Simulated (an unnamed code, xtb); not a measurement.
# Ligand exchange: Cl2 + BH(CH3)(SiH3) → SiH3Cl + BH(CH3)Cl

Species: Cl2, singlet; BH(CH3)(SiH3), singlet; SiH3Cl (chlorosilane) `[SiH3]Cl`, singlet; BH(CH3)Cl, singlet. The partners trade Cl for SiH3: Cl–Cl and B–SiH3 bonds give way to Cl–SiH3 and B–Cl.

Shapes, held fixed at every level: PBE0-D4/def2-TZVP. Programs: unnamed code, xtb 6.7.1. The zero-point and thermal change to 298 K, harmonic and unscaled (PBE0-D4/def2-TZVP), is +4.4 kJ/mol.

| level | kind | ΔH(298 K) (kJ/mol) | less CCSD(T)/CBS estimate | core time (sum over the molecules) |
| --- | --- | --- | --- | --- |
| GFN1-xTB | semi-empirical | -419.6 | -35.8 | – |
| SPW92/def2-TZVPP | LDA | -366.2 | +17.6 | 7.5 s |
| B3LYP-D4/def2-TZVPP | global hybrid | -373.0 | +10.8 | 19 s |
| PBE0-D4/def2-TZVPP | global hybrid | -375.1 | +8.7 | 14 s |
| B2PLYP/def2-TZVPP | double hybrid | -387.8 | -4.0 | 23 s |
| CCSD(T)/def2-SVP | coupled cluster or CI | -403.0 | -19.2 | 9.5 s |
| CCSD(T)/def2-TZVPP | coupled cluster or CI | -387.4 | -3.6 | 2.3 min |
| CCSD/def2-TZVPP | coupled cluster or CI | -389.5 | -5.7 | – |
| CCSD(T)/CBS estimate | coupled cluster or CI | -383.8 | 0.0 | 4.3 min |

The highest level, CCSD(T)/CBS estimate, gives ΔH(298 K) = -383.8 kJ/mol; the levels span -419.6 to -366.2. The column of differences is taken from that level and isn't an error. No measured value is set beside it here. The CBS estimate extrapolates MP2 from def2-TZVPP and def2-QZVPP and adds CCSD(T) − MP2 in the triple-zeta set, cores frozen. Core time is wall time times threads, on shared x86 and Arm servers, and rough.

Run times on various AMD EPYC, Arm Neoverse and Intel Xeon processors (where recorded), for example: PBE0-D4/def2-TZVP vibrational analysis in the unnamed code (4 runs, 2 to 10 atoms), 4.2 s to 1.8 min each on 2 threads. Some hosts were shared, and the unnamed code was a development build.
